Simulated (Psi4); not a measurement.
# BHLYP/aug-cc-pVDZ run of C3H2F+ (SMILES Fc1c[cH+]1)

What is the vertical singlet–triplet gap of C3H2F+ at BHLYP/aug-cc-pVDZ? 

The calculation is run with Psi4 1.11.

## 1. Starting point

The species is C3H2F+ (6 atoms), meant as a singlet with charge +1. SMILES: `Fc1c[cH+]1`. The coordinates come from a GFN2-xTB relaxation.

Bond lengths: F1–C2 1.251 Å, C2–C3 1.384 Å, C2–C4 1.384 Å, C3–C4 1.382 Å, C3–H5 1.077 Å, C4–H6 1.077 Å. Angles: F1–C2–C3 150.1°, F1–C2–C4 150.0°, C3–C2–C4 59.9°, C2–C3–C4 60.1°, C2–C4–C3 60.1°, C2–C3–H5 150.5°, C4–C3–H5 149.5°, C2–C4–H6 150.6°, C3–C4–H6 149.4°.

## 2. A single-point energy at BHLYP/aug-cc-pVDZ

Contents of c3h2f.py:

```python
import psi4

psi4.set_memory('1600 MB')
psi4.set_num_threads(1)
psi4.set_output_file('run.log', False)

molecule = psi4.geometry("""
1 1
F     -0.466690    -1.833010     0.722760
C     -0.178030    -0.700530     0.276220
C      0.660170     0.122710    -0.455960
C     -0.464080     0.648280     0.152430
H      1.540110     0.265140    -1.059800
H     -1.091470     1.497420     0.364360
symmetry c1
""")

options = {'basis': 'aug-cc-pVDZ', 'puream': True, 'e_convergence': 1e-09, 'd_convergence': 1e-08, 'scf_type': 'pk', 'dft_radial_points': 99, 'dft_spherical_points': 590}
psi4.set_options(options)

e, wfn = psi4.energy('BHHLYP', molecule=molecule, return_wfn=True)
psi4.oeprop(wfn, 'LOWDIN_CHARGES', 'MULLIKEN_CHARGES', 'MAYER_INDICES', title='BHHLYP')
print(f'BHHLYP energy: {e:.10f} Eh')
for k, v in sorted(psi4.core.scalar_variables().items()):
    print(f'{k:45s} {v:18.10f}')
```

On the command line:

```sh
$ python c3h2f.py
```

run.log:

```text
[...]
  Running in c1 symmetry.
[...]
  Nuclear repulsion =  100.791066773351162
[...]
  Multiplicity = 1
[...]
  Nalpha       = 14
  Nbeta        = 14
[...]
    Number of basis functions: 110
[...]
   @RKS iter   1:  -214.80459291539191   -1.70658e-02   3.27368e-03 ADIIS/DIIS
[...]
   @RKS iter  10:  -214.86765019808070   -5.22959e-12   4.58580e-09 DIIS
[...]
    Orbital Energies [Eh]
    ---------------------
    Doubly Occupied:
       1A    -25.648853     2A    -11.031126     3A    -10.949996
       4A    -10.949142     5A     -1.721471     6A     -1.346802
       7A     -0.999792     8A     -0.969876     9A     -0.912488
      10A     -0.867038    11A     -0.862600    12A     -0.744780
      13A     -0.693491    14A     -0.683489
[...]
  @RKS Final Energy:  -214.86765019808070
   => Energetics <=
    Nuclear Repulsion Energy =            100.7910667733511616
    One-Electron Energy =                -484.4663777872519859
    Two-Electron Energy =                 182.8243081052390835
    DFT Exchange-Correlation Energy =     -14.0166472894189873
    Empirical Dispersion Energy =           0.0000000000000000
    VV10 Nonlocal Energy =                  0.0000000000000000
    Total Energy =                       -214.8676501980806961
[...]
 Multipole Moments:
 ------------------------------------------------------------------------------------
     Multipole            Electronic (a.u.)      Nuclear  (a.u.)        Total (a.u.)
 ------------------------------------------------------------------------------------
 L = 1.  Multiply by 2.5417464519 to convert [e a0] to [Debye]
 Dipole X            :         -0.6214475            0.9947838            0.3733363
 Dipole Y            :         -2.4417637            3.9076970            1.4659333
 Dipole Z            :          0.9630834           -1.5413288           -0.5782454
 Magnitude           :                                                    1.6194778
[...]
  Mulliken Charges: (a.u.)
   Center  Symbol    Alpha    Beta     Spin     Total
       1     F     4.63567  4.63567  0.00000 -0.27134
       2     C     2.80439  2.80439  0.00000  0.39122
       3     C     2.62829  2.62829  0.00000  0.74343
       4     C     2.62877  2.62877  0.00000  0.74246
       5     H     0.65152  0.65152  0.00000 -0.30305
       6     H     0.65136  0.65136  0.00000 -0.30271
   Total alpha = 14.00000, Total beta = 14.00000, Total charge =  1.00000
  Lowdin Charges: (a.u.)
   Center  Symbol    Alpha    Beta     Spin     Total
[...]
```

The script printed:

```text
BHHLYP energy: -214.8676501981 Eh
CURRENT ENERGY                                   -214.8676501981
CURRENT REFERENCE ENERGY                         -214.8676501981
DD SOLVATION ENERGY                                 0.0000000000
DFT FUNCTIONAL TOTAL ENERGY                      -214.8676501981
DFT TOTAL ENERGY                                 -214.8676501981
DFT VV10 ENERGY                                     0.0000000000
DFT XC ENERGY                                     -14.0166472894
GRID ELECTRONS ALPHA                               14.0000000227
GRID ELECTRONS BETA                                14.0000000227
GRID ELECTRONS TOTAL                               28.0000000453
NUCLEAR REPULSION ENERGY                          100.7910667734
ONE-ELECTRON ENERGY                              -484.4663777873
PCM POLARIZATION ENERGY                             0.0000000000
PE ENERGY                                           0.0000000000
SCF ITERATION ENERGY                             -214.8676501981
SCF ITERATIONS                                     10.0000000000
SCF TOTAL ENERGY                                 -214.8676501981
TWO-ELECTRON ENERGY                               182.8243081052
XC GRID RADIAL POINTS                              99.0000000000
XC GRID SPHERICAL POINTS                          590.0000000000
XC GRID TOTAL POINTS                           339041.0000000000
```

Run time: 16 s. Hardware: 1 thread of Intel Xeon 6975P-C (Granite Rapids), shared host; peak memory 0.54 GiB.

## 3. The triplet: energy and forces at UBHLYP/aug-cc-pVDZ

Contents of input.json:

```json
{
 "schema_name": "qcschema_input",
 "schema_version": 1,
 "molecule": {
  "schema_name": "qcschema_molecule",
  "schema_version": 2,
  "symbols": ["F", "C", "C", "C", "H", "H"],
  "geometry": [-0.88191629, -3.46388688, 1.36581845, -0.33642794, -1.32380984, 0.52198015, 1.2475405, 0.23188829, -0.86163952, -0.8769841, 1.22507165, 0.28805095, 2.9103861, 0.50104198, -2.00273175, -2.06257937, 2.82971369, 0.68854061],
  "molecular_charge": 1,
  "molecular_multiplicity": 3,
  "fix_symmetry": "c1"
 },
 "driver": "gradient",
 "model": {
  "method": "bhhlyp",
  "basis": "aug-cc-pVDZ"
 },
 "keywords": {
  "reference": "uks",
  "puream": true,
  "e_convergence": 1e-09,
  "d_convergence": 1e-08,
  "scf_type": "pk",
  "dft_radial_points": 99,
  "dft_spherical_points": 590,
  "maxiter": 200,
  "scf_properties": ["MULLIKEN_CHARGES", "MAYER_INDICES", "LOWDIN_CHARGES"]
 }
}
```

On the command line:

```sh
$ psi4 --qcschema input.json -n 1 --memory 1600MB
```

stdout, cut to the lines that bear on the results:

```text
[...]
  Running in c1 symmetry.
[...]
  Nuclear repulsion =  100.791066897334616
[...]
  Multiplicity = 3
[...]
  Nalpha       = 15
  Nbeta        = 13
[...]
    Number of basis functions: 110
[...]
   @UKS iter   1:  -214.45017050843148    3.37357e-01   5.11022e-03 ADIIS/DIIS
[...]
   @UKS iter  19:  -214.62487042966316   -1.44951e-12   4.92457e-09 DIIS
[...]
   @S^2 Observed:                2.046954685E+00
[...]
  @UKS Final Energy:  -214.62487042966316
   => Energetics <=
    Nuclear Repulsion Energy =            100.7910668973346162
    One-Electron Energy =                -483.5698858640570279
    Two-Electron Energy =                 182.1474134289063045
    DFT Exchange-Correlation Energy =     -13.9934648918470828
    Empirical Dispersion Energy =           0.0000000000000000
    VV10 Nonlocal Energy =                  0.0000000000000000
    Total Energy =                       -214.6248704296631615
[...]
 Multipole Moments:
 ------------------------------------------------------------------------------------
     Multipole            Electronic (a.u.)      Nuclear  (a.u.)        Total (a.u.)
 ------------------------------------------------------------------------------------
 L = 1.  Multiply by 2.5417464519 to convert [e a0] to [Debye]
 Dipole X            :         -0.7520975            0.9947838            0.2426863
 Dipole Y            :         -2.9557547            3.9076970            0.9519423
 Dipole Z            :          1.1653744           -1.5413288           -0.3759544
 Magnitude           :                                                    1.0518709
[...]
  Mulliken Charges: (a.u.)
   Center  Symbol    Alpha    Beta     Spin     Total
       1     F     4.66212  4.51538  0.14673 -0.17750
       2     C     2.91252  2.78347  0.12905  0.30401
       3     C     3.06859  2.22567  0.84291  0.70574
[...]
  -Total Gradient:
     Atom            X                  Y                   Z
    ------   -----------------  -----------------  -----------------
       1       -0.007633756011    -0.029795569626     0.011765955453
       2        0.019815723554     0.077459612717    -0.030563262916
       3       -0.037191593211    -0.021428577638     0.029019571000
       4        0.019473872866    -0.048134140270    -0.001639078636
       5       -0.011599872535     0.017613503749     0.003489310580
       6        0.017135761108     0.004285649858    -0.012072684941
[...]
```

The result, in JSON:

```text
{
 "driver": "gradient",
 "model": {
  "method": "bhhlyp",
  "basis": "aug-cc-pVDZ"
 },
 "success": true,
 "return_result": [-0.007633756010905851, -0.02979556962561239, 0.011765955453039531, 0.019815723554279324, 0.0774596127171073, -0.03056326291562226, -0.03719159321052913, -0.021428577638024346, 0.029019571000317046, 0.019473872866001447, -0.04813414027000258, -0.001639078635847356, -0.011599872534548486, 0.017613503748844444, 0.0034893105799802537, 0.017135761107755512, 0.004285649858272886, -0.012072684941000854],
 "properties": {
  "calcinfo_nbasis": 110,
  "calcinfo_nmo": 110,
  "calcinfo_nalpha": 15,
  "calcinfo_nbeta": 13,
  "calcinfo_natom": 6,
  "nuclear_repulsion_energy": 100.79106689733462,
  "return_energy": -214.62487042966316,
  "return_gradient": [-0.007633756010905851, -0.02979556962561239, 0.011765955453039531, 0.019815723554279324, 0.0774596127171073, -0.03056326291562226, -0.03719159321052913, -0.021428577638024346, 0.029019571000317046, 0.019473872866001447, -0.04813414027000258, -0.001639078635847356, -0.011599872534548486, 0.017613503748844444, 0.0034893105799802537, 0.017135761107755512, 0.004285649858272886, -0.012072684941000854],
  "scf_one_electron_energy": -483.569885864057,
  "scf_two_electron_energy": 182.1474134289063,
  "scf_xc_energy": -13.993464891847083,
  "scf_dipole_moment": [0.24268631325884737, 0.9519422780837035, -0.375954409353759],
  "scf_total_energy": -214.62487042966316,
  "scf_total_gradient": [-0.007633756010905851, -0.02979556962561239, 0.011765955453039531, 0.019815723554279324, 0.0774596127171073, -0.03056326291562226, -0.03719159321052913, -0.021428577638024346, 0.029019571000317046, 0.019473872866001447, -0.04813414027000258, -0.001639078635847356, -0.011599872534548486, 0.017613503748844444, 0.0034893105799802537, 0.017135761107755512, 0.004285649858272886, -0.012072684941000854],
  "scf_iterations": 19
 }
}
```

It took 41 s on 1 thread of Intel Xeon 6975P-C (Granite Rapids), shared host; peak memory 0.54 GiB.

## 4. Outcome

At BHLYP/aug-cc-pVDZ:

```
                                        quantity          value
                           singlet: total energy  -214.86765 Eh
                            singlet: HOMO energy      -18.60 eV
                            singlet: LUMO energy       -6.88 eV
                          singlet: HOMO–LUMO gap       11.72 eV
                           triplet: total energy  -214.62487 Eh
     triplet: HOMO energy (highest over α and β)      -12.24 eV
                                   triplet: ⟨S²⟩          2.047
               triplet: largest force on an atom     4.402 eV/Å
vertical energy of the triplet above the singlet       6.606 eV
```

At this shape the triplet lies 6.61 eV (637 kJ/mol) above the singlet. Mulliken charges (singlet) run from -0.30 on H5 to +0.74 on C3; in a basis this large or diffuse they mean little.
